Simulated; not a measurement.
Write a Python script for the program's Python interface that makes an active-space calculation of H3NSi, SMILES N[SiH]. Settings (for the species named): Hartree-Fock, def2-SVP basis, multiplicity 1.

```xyz
5

N    -0.2074   -0.6667    0.4289
Si    0.4737    0.9001    0.5943
H     0.2725   -1.2105   -0.2086
H    -1.0805   -0.5159   -0.0567
H     0.5916    1.4193   -0.7993
```

Script `cas_h3nsi.py`:
```python
"""Active-space calculation on H3NSi."""

import dft as az


def main() -> None:
    system = (
        az.Crystal.molecule()
        .atom("N", [-0.2074, -0.6667, 0.4289])
        .atom("Si", [0.4737, 0.9001, 0.5943])
        .atom("H", [0.2725, -1.2105, -0.2086])
        .atom("H", [-1.0805, -0.5159, -0.0567])
        .atom("H", [0.5916, 1.4193, -0.7993])
    )

    model = system.calculation().basis(gaussian="def2-SVP").correlation(active_electrons=2, active_orbitals=2)
    for method in [None, "sc_nevpt2", "fic_mrcisd_q"]:
        report = (model if method is None else model.correlation(method)).run(threads=1, pin="off").report
        space = report["configurations"]
        state = space["states"][0]
        print(method or "casscf", f"total {report['free_energy_ev'] / 27.211386246:.6f} Ha, active-space state {state['energy']['hartree']:.6f} Ha, mean field {report['reference_energy_ev'] / 27.211386246:.6f} Ha")
        print("  determinants", state["n_determinants"], " natural occupations", [round(n, 3) for n in space["natural_occupations"]])
    print("effectively unpaired electrons, sum of min(n, 2 - n):", round(sum(min(n, 2 - n) for n in space["natural_occupations"]), 3))


if __name__ == "__main__":
    main()
```

```console
$ python cas_h3nsi.py
casscf total -344.949445 Ha, active-space state -344.949445 Ha, mean field -344.927855 Ha
  determinants 4  natural occupations [1.899, 0.101]
sc_nevpt2 total -345.184778 Ha, active-space state -344.949432 Ha, mean field -344.927855 Ha
  determinants 4  natural occupations [1.899, 0.101]
fic_mrcisd_q total -345.216796 Ha, active-space state -344.949432 Ha, mean field -344.927855 Ha
  determinants 4  natural occupations [1.899, 0.101]
effectively unpaired electrons, sum of min(n, 2 - n): 0.202
```

Reading the output:
- Total energies depend on the basis set; only differences at equal settings carry meaning.
- The geometry is a force-field or estimated start, not a minimum of this method, and the basis set is short of its limit. The active space starts as a window about the frontier orbitals and is then optimised, not chosen by chemistry.
- Run time: 2.2 s on 1 thread of Arm Neoverse V1, with other jobs on the host, peak memory 0.16 GiB.

(Lines on the test bed's own set-up are left out of the output.)
